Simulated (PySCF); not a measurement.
Cost against size for one kind of job: GIAO PBE0/pcSseg-1 NMR shielding, non-relativistic, gas phase (PySCF); work: shieldings, ring-centre shieldings, charges and field gradients. Hardware: Arm Neoverse V1, one thread (shared host). Other jobs ran on the host; a repeat could differ by tens of per cent or more.

```
               species (SMILES)  atoms  electrons  basis functions  SCF cycles  wall time
                         C1=CC1      7         22               71          12      2.5 s
                      Clc1cnsc1      8         60              126          14      9.5 s
                      Clc1cscn1      8         60              126          13      9.1 s
                      O=S1CCCC1     14         56              149          13       16 s
                      Cc1nncn1C     14         52              154          14          ?
                      CCn1cnnc1     14         52              154          14       15 s
                      CCn1ccnn1     14         52              154          14       15 s
                CC[C@]1(C)COBO1     19         62              191          14       29 s
               C/C=C/P=P\C1CCC1     21         84              227          13       48 s
C#CC[Si@@H]1C[C@H](C#N)[C@@H]1C     21         80              232          14          ?
```

Estimate the withheld figures.

`Cc1nncn1C`: 16 s; `C#CC[Si@@H]1C[C@H](C#N)[C@@H]1C`: 84 s.

With all rows, how does the wall time grow with the number of basis functions N?

A straight line through log(time) against log(N) has slope 2.8 between N = 71 and 232, and the rows scatter about it by a factor of about 1.2 (standard error of the fit). This is a fit to these rows, whose iteration counts differ, not the method's formal scaling.

Which species took longest, and how many times the shortest run?

`C#CC[Si@@H]1C[C@H](C#N)[C@@H]1C`, at 84 s: about 34 times the shortest (2.5 s).
